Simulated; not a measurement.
Donors bound to B(CH3)3. Gas-phase values, no solvent. One relaxed conformer stands for each flexible species; it need not be the lowest. Strings in code marks are SMILES.

Quantity: electronic binding energy of the ligand (relaxed singlet parts, no counterpoise or zero-point term), in kJ/mol.

A: CH3OH: [B(CH3)3(CH3OH)]
B: O(CH3)2: [B(CH3)3(O(CH3)2)]
C: NCH: [B(CH3)3(NCH)]

### Question
Rank these by electronic binding energy of the ligand (relaxed singlet parts, no counterpoise or zero-point term) (lowest first), as frozen-core MP2/cc-pVTZ // B3LYP-D3(BJ)/def2-SVP gives it.

### Answer
C (25.40 kJ/mol), B (43.2 kJ/mol), A (44.6 kJ/mol)
